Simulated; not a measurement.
**A rate constant, worked out**

An elementary step of BH₅F₂, closed shell (BH₃ + HF + HF → BH₂F ([BH2][F]) + HF + H₂; B–H, H–F, H–F broken or loosened, B–F, H–H, H–F formed or tightened). The start structure is the complex of the reactants, bound by 0.50 eV, and the electronic barrier above it is 0.376 eV by CCSD(T) at an estimated basis limit (MP2 extrapolated from triple and quadruple zeta, plus CCSD(T) − MP2 in triple zeta). Computed with an electronic-structure code (basis: def2-TZVPP and def2-QZVPP); correlated methods freeze the cores. Extrapolation: Hartree–Fock as exp(−7.88 √X), correlation as X^−2.97. Harmonic wavenumbers at PBE0-D4/def2-TZVP, in cm⁻¹:

Start: 118, 234, 323, 390, 536, 728, 765, 832, 889, 1143, 1158, 1201, 1251, 2373, 2594, 2683, 3276, 3553.

Saddle: 1099i, 115, 492, 637, 781, 923, 935, 1030, 1121, 1149, 1177, 1275, 1640, 1765, 2061, 2164, 2591, 2682.

(1) Work out the transition-state-theory rate constant at 300 K from these numbers alone (harmonic vibrations; rotation, path degeneracy and anharmonicity left out), and the Wigner tunnelling factor. Use 1 cm⁻¹ = 1.2398 × 10⁻⁴ eV and k_B = 8.617 × 10⁻⁵ eV/K.

T1 diagnostic: at most 0.012.

## Answers

(1) Zero-point energies, half the sums: start 24047/2 cm⁻¹ = 1.4907 eV; saddle, real modes only, 22538/2 cm⁻¹ = 1.3972 eV.
Barrier with zero-point energy: 0.376 + 1.3972 − 1.4907 = 0.2825 eV.
k_BT = 0.02585 eV, so the barrier is 10.93 k_BT.
Vibrational partition functions from the zero-point level, ln q = −Σ ln(1 − exp(−hν/k_BT)): start 1.822, saddle 1.075.
k = (k_BT/h) exp(ln q‡ − ln q) exp(−E0/k_BT), with log₁₀(k_BT/h in s⁻¹) = 12.80: log₁₀ k = 12.80 + (-0.747 − 10.93)/2.3026 = 7.73, so k ≈ 5 × 10^(7) s⁻¹.
Wigner factor: 1 + (hν‡/k_BT)²/24 = 1 + (5.27)²/24 = 2.16, too large for this simple formula to be trusted. A change of 1 kcal/mol (0.043 eV) in the barrier would change k by a factor of 5.4 at this temperature.

Labels in which every atom is bracketed show which atoms are joined, not bond orders.

For scale, one of the runs: CCSD(T)/def2-TZVPP, 163 basis functions (an equivalent command: `dft run in.yaml --threads 2`). Hardware: 2 CPU threads, shared host. Wall time 16 s; peak host memory 1.5 GiB.
